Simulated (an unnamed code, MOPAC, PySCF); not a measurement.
Complex: H2S (SMILES S) (first 3 atoms) with H2S (SMILES S); geometry from B3LYP-D3(BJ)/def2-TZVP, rigid monomers moved along the line of their centres of mass till S1···H5 is 3.12 Å.
(charge 0, multiplicity 1):
```xyz
6

S     -0.53155    -0.17018    -0.04666
H      0.13574     0.98160    -0.22418
H      0.51172    -0.91038    -0.45543
S      1.24177    -0.47570     4.03103
H      0.58796    -0.38398     2.85640
H      0.16123    -0.95352     4.66818
```

Counterpoise-corrected where a basis set is named; no monomer relaxation.

Rows in 6-31G* carry no dispersion term and start afresh at each structure (6-31G* with six Cartesian d functions). The state that PM7 reach isn't checked; PM7 holds dispersion and hydrogen-bond terms.

Run with the unnamed code (Gaussian basis) for Hartree–Fock, density functionals and correlated methods; MOPAC for PM7 (differences of heats of formation); PySCF for 6-31G* rows. Values without a source in brackets are computed.

Task: One of these levels gives -1.41 kcal/mol for the interaction energy. Which one is it?
A) PBE/def2-TZVPPD
B) PM7
C) HF/6-31G*

Result: A, PBE/def2-TZVPPD. The others give -1.10 (PM7), -0.62 (HF/6-31G*)

The unnamed code is a quantum-chemistry and plane-wave program.
